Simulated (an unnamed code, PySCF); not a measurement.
This unnamed-code input computes a r2SCAN/def2-TZVPD energy:

Unnamed-code input:
```yaml
crystal:
  periodic: [false, false, false]
  atoms:
    - {symbol: C, position_ang: [-0.54485347, -0.18957903, -0.22701755]}
    - {symbol: S, position_ang: [-0.40849046, -0.11078193, 1.39034889]}
    - {symbol: S, position_ang: [0.61281051, 0.18187407, -1.30521731]}
basis:
  gaussian:
    orbitals: def2-TZVPD
hamiltonian:
  xc: {name: r2SCAN}
magnetization: {spin_polarized: true, initial_magnetization: 2}
output: {forces: true}
```

Write an input for the same energy in PySCF and say what it gives.


```python
from pyscf import gto, scf, dft

mol = gto.M(
    atom='''
    C    -0.54485347   -0.18957903   -0.22701755
    S    -0.40849046   -0.11078193    1.39034889
    S     0.61281051    0.18187407   -1.30521731
    ''',
    basis='def2-tzvpd',
    charge=0,
    spin=2,
    verbose=4,
)

mf = dft.UKS(mol, xc='r2scan').density_fit(auxbasis='def2-universal-jkfit')
mf.grids.level = 4
mf.conv_tol = 1e-9
mf.max_cycle = 100
mf.max_memory = 1500
mf.kernel()
if not mf.converged:
    mf = mf.newton()
    mf.kernel(mf.make_rdm1())
for _ in range(2):
    mo, _, stable, _ = mf.stability(return_status=True)
    if stable:
        break
    mf.kernel(mf.make_rdm1(mo, mf.mo_occ))
mf.analyze()
```
It gives -834.36313 Eh, and the unnamed code -834.36309 Eh, a difference of 0.04 mEh, from the treatment of integrals and grids.

This is an excited triplet: at this geometry the singlet lies 1.06 eV lower at RI-MP2/CBS(aug-cc-pV(T+d)Z,aug-cc-pV(Q+d)Z)+[CCSD(T)-MP2]/aug-cc-pV(T+d)Z.
